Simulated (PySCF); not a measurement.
Isomers of C5H6 and their computed core-level spectra.

Theory: delta-SCF UKS SCAN, pcX-2 on the ionised atom, pcseg-1 elsewhere, spin-free X2C in PySCF. Geometries: PBE0-D3(BJ)/def2-SVP; isolated species, one conformer each.

Line lists (1s up to Mg, 2p3/2 beyond; areas count atoms within a level, one atom standing for each set equivalent by bonding):
1. C 1s: 289.80 (area 1), 290.33 (area 1), 290.76 (area 2), 291.14 (area 1) eV
2. C 1s: 289.35 (area 1), 290.30 (area 1), 290.73 (area 1), 291.03 (area 1), 291.07 (area 1) eV
3. C 1s: 289.84 (area 1), 290.24 (area 1), 290.50 (area 1), 290.67 (area 1), 290.75 (area 1) eV
4. C 1s: 290.28 (area 2), 290.66 (area 2), 290.86 (area 1) eV
5. C 1s: 290.02 (area 1), 290.07 (area 1), 290.09 (area 1), 291.09 (area 1), 291.56 (area 1) eV
6. C 1s: 290.17 (area 1), 290.39 (area 1), 290.69 (area 1), 290.79 (area 1), 291.75 (area 1) eV

Structures:
A. `[C@H]12C=C[C@H]1C2`
B. `CC=C1C=C1`
C. `C=C=CC=C`
D. `C#CCC=C`
E. `C=CC1C=C1`
F. `C=CC#CC`

Q: Which list belongs to which compound?

A: 
- 1 = E: no other candidate has these counts of sites. C 1s: 289.80 terminal =CH2 carbon, 290.33 alkene CH carbon, 290.76 alkene CH carbon (×2), 291.14 allylic carbon.
- 2 = B: another candidate has the same counts of sites, so positions decide. C 1s: 289.35 alkene CH carbon, 290.30 allylic carbon, 290.73 fully substituted alkene carbon, 291.03 alkene CH carbon, 291.07 alkene CH carbon.
- 3 = C: another candidate has the same counts of sites, so positions decide. C 1s: 289.84 terminal =CH2 carbon, 290.24 central carbon of cumulated double bonds, 290.50 outer carbon of cumulated double bonds, 290.67 alkene CH carbon, 290.75 outer carbon of cumulated double bonds.
- 4 = A: no other candidate has these counts of sites. C 1s: 290.28 alkene CH carbon (×2), 290.66 sp3 carbon at a ring junction (×2), 290.86 three-membered-ring carbon.
- 5 = F: another candidate has the same counts of sites, so positions decide. C 1s: 290.02 terminal =CH2 carbon, 290.07 alkyne carbon, 290.09 alkyne carbon, 291.09 alkene CH carbon, 291.56 propargylic carbon.
- 6 = D: another candidate has the same counts of sites, so positions decide. C 1s: 290.17 terminal alkyne carbon, 290.39 terminal =CH2 carbon, 290.69 alkyne carbon, 290.79 alkene CH carbon, 291.75 allylic carbon.

9 of these hole states are spin-contaminated (⟨S²⟩ up to 1.00, against 0.75; counted from 0.85) and less certain.

Run times: 6 timed runs behind this (inputs of 11 atoms) took 21 to 52 s of wall time each (median 30 s), on one thread of Arm Neoverse V2 (where recorded). Some hosts were shared with other jobs.
